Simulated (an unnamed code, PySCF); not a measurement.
CH$_{5}$N, charge -1, doublet, at the geometry of the source list (a state made from the parent by changing its charge; the spin is typed, not shown lowest) (a gas-phase anion, which may not be bound at this level). Base run: CASSCF(5,7)/def2-SVP in PySCF.

Here is a job for PySCF.
```python
from pyscf import gto, scf, mcscf
import numpy

mol = gto.M(
    atom='''
C    -0.562700    0.100500   -0.019300
N     0.846500   -0.098400   -0.294000
H    -1.136900   -0.602700   -0.622000
H    -0.835900    1.111100   -0.318200
H    -0.850600   -0.037300    1.035000
H     1.133900   -1.033100   -0.019200
H     1.405700    0.560000    0.237700
''',
    basis='def2-svp',
    charge=-1,
    spin=1,
    verbose=4,
)

mf = scf.ROHF(mol)
mf.kernel()
mc = mcscf.CASSCF(mf, 7, 5)
mc.fix_spin_(ss=0.75)
mc.kernel()
occ = numpy.linalg.eigvalsh(mc.fcisolver.make_rdm1(mc.ci, mc.ncas, mc.nelecas))[::-1]
ss = mc.fcisolver.spin_square(mc.ci, mc.ncas, mc.nelecas)[0]
print('natural occupations', occ.round(4), ' <S^2>', round(ss, 4))
```

Programs used: unnamed code, PySCF; a row that names a program was run with it.

The base run was repeated with changes; each row names its change, and settings that it needs were set with it.

```
change                                                ΔE vs base (kcal/mol)                      natural occupations  <S^2> of the state        outcome
----------------------------------------------------  ---------------------  ---------------------------------------  ------------------  -------------
base                                                                  0.000       1.98 1.97 1.00 0.02 0.02 0.01 0.00                0.75      converged
correction = SC-NEVPT2                                               -182.3       1.98 1.97 1.00 0.02 0.02 0.01 0.00                0.75      converged
orbitals = fixed (CASCI); correction = SC-NEVPT2                 (withheld)       2.00 2.00 1.00 0.00 0.00 0.00 0.00                0.75      converged
active space = 3 electrons, 5 orbitals                           (withheld)                               (withheld)                0.75      converged
code = unnamed; correction = SC-NEVPT2, all electrons                 -182.2                                        -                   -      converged
fix_spin_ = off                                                       0.000       1.98 1.97 1.00 0.02 0.02 0.01 0.00                0.75      converged
active space = 7 electrons, 7 orbitals                                    -                                        -                   -  not converged
code = unnamed                                                         0.000                                        -                   -      converged
active space = 9 electrons, 8 orbitals                               -0.038  2.00 1.98 1.98 1.98 1.00 0.02 0.02 0.02                0.75      converged
solver = newton                                                       0.000       1.98 1.97 1.00 0.02 0.02 0.01 0.00                0.75      converged
orbitals = fixed (CASCI)                                         (withheld)       2.00 2.00 1.00 0.00 0.00 0.00 0.00                0.75      converged
```

Task: What belongs in the gaps?

Result: 
- orbitals = fixed (CASCI); correction = SC-NEVPT2, ΔE vs base (kcal/mol): -185.4
- active space = 3 electrons, 5 orbitals, ΔE vs base (kcal/mol): 20.71
- active space = 3 electrons, 5 orbitals, natural occupations: 1.98 1.00 0.02 0.00 0.00
- orbitals = fixed (CASCI), ΔE vs base (kcal/mol): 34.12

Active orbitals are taken around the Fermi level unless the row says otherwise; CASSCF can end in different local minima, and two programs can end on different orbitals. State-averaged rows give the lowest state.

Open shells are given as the SCF converged; they aren't shown to be the lowest states, and a large step between rows can be another state.

A gas-phase anion may not be bound at this level; its values then depend on the basis.
